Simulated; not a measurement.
Basis-set extrapolation for C4H8O2, SMILES `CCC(=O)OC` (PBE0-D4/def2-TZVP geometry, frozen core). Multiplicity 1, RHF reference.

```json
{"": "HF", "def2-TZVPP": "-305.996146", "def2-QZVPP": "-306.010289"}
{"": "MP2 correlation", "def2-TZVPP": "-1.141341", "def2-QZVPP": "-1.221866"}
{"": "CCSD(T) correlation", "def2-TZVPP": "-1.227497", "def2-QZVPP": "not run"}
```

Energies in hartree. Use E(X) = E(∞) + A·exp(−7.88·√X) for Hartree–Fock and E(X) = E(∞) + B·X^(−2.97) for correlation, with X = 3 and 4, and add CCSD(T) minus MP2 of the smaller set to the MP2 limit.

What is the CCSD(T) energy at the basis-set limit?

HF limit: -306.010289 + (-0.014143) × 0.13774 = -306.01224. MP2 limit: -1.221866 + (-0.080525) × 0.74074 = -1.28151. Higher-order term: -1.227497 − (-1.141341) = -0.08616. Total: -307.37991 hartree, 4.25 eV below CCSD(T)/def2-TZVPP.

Wall-clock times of runs on this molecule (14 atoms): PBE0-D4/def2-TZVPP single point, 1.8 s; PBE0-D4/def2-TZVP relaxation, 85 s. They ran on one NVIDIA H100 GPU, with 2 threads of AMD EPYC 7R13. The hosts and some GPUs were shared with other jobs. The program was a development build.
